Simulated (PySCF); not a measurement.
# doublet C3HNO+ at 6 levels

Aim: a comparison of 6 runs (U-r2SCAN/def2-SVPD, U-revPBE/def2-SVPD, UBHLYP/def2-SVPD, UBLYP/def2-SVPD, UM06-L/def2-SVPD, UTPSS/def2-SVPD) of doublet C3HNO+. The job is set up through a Python script.

The calculation is run with PySCF 2.14.0.

1 further run of the same task is left out (set aside as unsound or not needed).

## (1) The structure to begin with

C3HNO+: 6 atoms, total charge +1, spin state doublet. SMILES of the parent species: `N#CC=C=O`. The coordinates come from a GFN2-xTB relaxation. That shape belongs to the parent species and isn't relaxed for this state.

Bond lengths: N1–C2 1.145 Å, C2–C3 1.405 Å, C3–C4 1.304 Å, C4–O5 1.154 Å, C3–H6 1.078 Å. Angles: N1–C2–C3 178.5°, C2–C3–C4 121.6°, C3–C4–O5 179.7°, C2–C3–H6 117.1°, C4–C3–H6 121.3°.

## (2) The energy at U-r2SCAN/def2-SVPD (run 1)

Input file run.py:

```python
from pyscf import gto, dft

system = gto.M(
    atom='''
N    0.319850  -2.191310   0.741300
C    0.290700  -1.077520   0.476500
C    0.281600   0.295720   0.177810
C   -0.571500   0.806770  -0.665180
O   -1.328460   1.253510  -1.412850
H    1.007820   0.912820   0.682410
''',
    charge=1,
    verbose=4,
    basis='def2-svpd',
    spin=1,
    max_memory=1860,
)

mf = dft.UKS(system, xc='r2scan')
mf.grids.level = 5
mf.conv_tol = 1e-10
mf.kernel()
if not mf.converged:
    mf = mf.newton().run(mf.mo_coeff, mf.mo_occ)

energy = mf.e_tot
print('E = %.10f Eh' % energy)
```

The run is started by

```sh
OMP_NUM_THREADS=1 python run.py
```

The log of the run:

```text
PySCF version 2.14.0

[... 127 lines left out ...]
converged SCF energy = -244.151175601202  <S^2> = 0.76815774  2S+1 = 2.0180761
E = -244.1511756012 Eh
```

Run time: 2 min. Hardware: 1 thread of Arm Neoverse V2, shared host; peak memory 0.66 GiB.

## (3) A single-point energy at U-revPBE/def2-SVPD (run 2)

Input file input.xyz:

```xyz
6

N      0.319850    -2.191310     0.741300
C      0.290700    -1.077520     0.476500
C      0.281600     0.295720     0.177810
C     -0.571500     0.806770    -0.665180
O     -1.328460     1.253510    -1.412850
H      1.007820     0.912820     0.682410
```

Input file job.py:

```python
from pyscf import gto, dft

mol = gto.Mole()
mol.atom = 'input.xyz'
mol.spin = 1
mol.basis = 'def2-svpd'
mol.charge = 1
mol.verbose = 4
mol.max_memory = 1860
mol.build()

mf = dft.UKS(mol)
mf.xc = 'revpbe'
mf.grids.level = 5
mf.conv_tol = 1e-10
mf.kernel()
if not mf.converged:
    mf = mf.newton().run(mf.mo_coeff, mf.mo_occ)

e_tot = mf.e_tot
print('E = %.10f Eh' % e_tot)
```

The run is started by

```sh
OMP_NUM_THREADS=1 python job.py
```

The log of the run:

```text
PySCF version 2.14.0

[... 57 lines left out ...]
WARN: HOMO -0.283282362222049 >= LUMO -0.283282362222051
[... 62 lines left out ...]
converged SCF energy = -244.239699005517  <S^2> = 0.75648277  2S+1 = 2.0064723
E = -244.2396990055 Eh
```

Run time: 42 s. Hardware: 1 thread of Arm Neoverse V2, shared host; peak memory 0.6 GiB.

Run 3 isn't shown in full; the table further down has it.

## (4) The energy at UBLYP/def2-SVPD (run 4)

Input file input.py:

```python
from pyscf import gto, dft

molecule = gto.M(
    atom='''
N      0.319850    -2.191310     0.741300
C      0.290700    -1.077520     0.476500
C      0.281600     0.295720     0.177810
C     -0.571500     0.806770    -0.665180
O     -1.328460     1.253510    -1.412850
H      1.007820     0.912820     0.682410
''',
    max_memory=1860,
    spin=1,
    basis='def2-svpd',
    verbose=3,
    charge=1,
)

myscf = dft.UKS(molecule, xc='blyp')
myscf.grids.level = 5
myscf.conv_tol = 1e-10
myscf.kernel()
if not myscf.converged:
    myscf = myscf.newton().run(myscf.mo_coeff, myscf.mo_occ)

e_tot = myscf.e_tot
print(f'total energy: {e_tot:.8f} hartree')
```

The run is started by

```sh
OMP_NUM_THREADS=1 python input.py
```

The log of the run:

```text
WARN: HOMO -0.279351578921073 >= LUMO -0.279351578921072

converged SCF energy = -244.250597667547  <S^2> = 0.75556402  2S+1 = 2.0055563
total energy: -244.25059767 hartree
```

Run time: 44 s. Hardware: 1 thread of Arm Neoverse V2, shared host; peak memory 0.6 GiB.

Run 5 isn't shown in full; the table further down has it.

## (5) The energy at UTPSS/def2-SVPD (run 6)

Input file input.py:

```python
from pyscf import gto, dft

mol = gto.M(
    atom=[
    ('N', (0.319850, -2.191310, 0.741300)),
    ('C', (0.290700, -1.077520, 0.476500)),
    ('C', (0.281600, 0.295720, 0.177810)),
    ('C', (-0.571500, 0.806770, -0.665180)),
    ('O', (-1.328460, 1.253510, -1.412850)),
    ('H', (1.007820, 0.912820, 0.682410)),
],
    spin=1,
    basis='def2-svpd',
    verbose=3,
    charge=1,
    max_memory=1860,
)

mf = dft.UKS(mol)
mf.xc = 'tpss'
mf.conv_tol = 1e-10
mf.grids.level = 5
mf.kernel()
if not mf.converged:
    mf = mf.newton().run(mf.mo_coeff, mf.mo_occ)

etot = mf.e_tot
print('E = %.10f Eh' % etot)
```

The run is started by

```sh
OMP_NUM_THREADS=1 python input.py
```

The log of the run:

```text
WARN: HOMO -0.287780091217215 >= LUMO -0.287780091217216

converged SCF energy = -244.336091662126  <S^2> = 0.75892359  2S+1 = 2.0089038
E = -244.3360916621 Eh
```

Run time: 1.8 min. Hardware: 1 thread of Arm Neoverse V2, shared host; peak memory 0.66 GiB.

## (6) All runs side by side

```tsv
run	level	energy (Eh)	HOMO energy (eV)	LUMO energy (eV)	⟨S²⟩	wall time
1	U-r2SCAN/def2-SVPD	-244.151176	-15.12	-13.36	0.768	2 min
2	U-revPBE/def2-SVPD	-244.239699	-14.60	-13.49	0.756	42 s
3	UBHLYP/def2-SVPD	-244.142168	-17.34	-11.54	0.797	51 s
4	UBLYP/def2-SVPD	-244.250598	-14.47	-13.46	0.756	44 s
5	UM06-L/def2-SVPD	-244.263013	-14.95	-13.46	0.761	1.9 min
6	UTPSS/def2-SVPD	-244.336092	-14.72	-13.41	0.759	1.8 min
```

## (7) Summary of results

| quantity | value |
| --- | --- |
| run 6: total energy | -244.33609 Eh |
| run 6: HOMO energy (highest over α and β) | -14.72 eV |
| run 6: LUMO energy (lowest over α and β) | -13.41 eV |
| run 6: ⟨S²⟩ | 0.759 |

**Reading.** Totals of different functionals can't be ranked against each other. All runs together took 7.9 min, the longest 2 min.
